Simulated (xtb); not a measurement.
xtb input (GFN1-xTB):

```bash
xtb mol.xyz --gfn 1 --sp --chrg -1 --uhf 0
```
mol.xyz:
```
4

C      0.08837911     0.08579245     0.08813120
H     -0.59583251    -0.58847006     0.64981294
H      0.64811021    -0.59179503    -0.59439216
H     -0.58255235     0.66551036    -0.58420799
```

End of the output:

```
         :::::::::::::::::::::::::::::::::::::::::::::::::::::
         ::                     SUMMARY                     ::
         :::::::::::::::::::::::::::::::::::::::::::::::::::::
         :: total energy              -3.823183268154 Eh    ::
         :: gradient norm              0.022310429323 Eh/a0 ::
         :: HOMO-LUMO gap              6.641614956797 eV    ::
         ::.................................................::
         :: SCC energy                -3.864493123887 Eh    ::
         :: -> electrostatic           0.183795272446 Eh    ::
         :: repulsion energy           0.041634524998 Eh    ::
         :: dispersion energy         -0.000324669265 Eh    ::
         :: halogen bond corr.         0.000000000000 Eh    ::
         :: add. restraining           0.000000000000 Eh    ::
         :: total charge              -1.000000000000 e     ::
         :::::::::::::::::::::::::::::::::::::::::::::::::::::

           -------------------------------------------------
          |                Property Printout                |
           -------------------------------------------------

    * Orbital Energies and Occupations

         #    Occupation            Energy/Eh            Energy/eV
      -------------------------------------------------------------
         1        2.0000           -0.2707307              -7.3670
         2        2.0000           -0.1707646              -4.6467
         3        2.0000           -0.1707646              -4.6467
         4        2.0000           -0.0442719              -1.2047 (HOMO)
         5                          0.1998030               5.4369 (LUMO)
         6                          0.2700085               7.3473
         7                          0.2700085               7.3473
         8                          0.5421823              14.7535
         9                          0.5421823              14.7535
        10                          0.7684926              20.9117
      -------------------------------------------------------------
                  HL-Gap            0.2440749 Eh            6.6416 eV
             Fermi-level            0.0777656 Eh            2.1161 eV

  Mulliken/CM5 charges         n(s)   n(p)   n(d)
     1C    -0.93924 -1.07472   1.193  3.746  0.000
     2H    -0.02025  0.02491   1.020  0.000  0.000
     3H    -0.02025  0.02491   1.020  0.000  0.000
     4H    -0.02025  0.02491   1.020  0.000  0.000

Wiberg/Mayer (AO) data.
largest (>0.10) Wiberg bond orders for each atom

 ---------------------------------------------------------------------------
     #   Z sym  total        # sym  WBO       # sym  WBO       # sym  WBO
 ---------------------------------------------------------------------------
     1   6 C    3.046 --     3 H    1.015     2 H    1.015     4 H    1.015
     2   1 H    1.023 --     1 C    1.015
Note: The following floating-point exceptions are signalling: IEEE_DENORMAL
normal termination of xtb
     3   1 H    1.023 --     1 C    1.015
     4   1 H    1.023 --     1 C    1.015
 ---------------------------------------------------------------------------

Topologies differ in total number of bonds
Writing topology from bond orders to xtbtopo.mol

 dipole moment from electron density (au)
     X       Y       Z
  -0.5378  -0.5221  -0.5363  total (Debye):    2.343

           -------------------------------------------------
          | TOTAL ENERGY               -3.823183268154 Eh   |
          | GRADIENT NORM               0.022310429323 Eh/α |
          | HOMO-LUMO GAP               6.641614956797 eV   |
           -------------------------------------------------

------------------------------------------------------------------------
------------------------------------------------------------------------
 total:
 SCF:
```

Whether it binds its extra electron was not tested at this geometry.
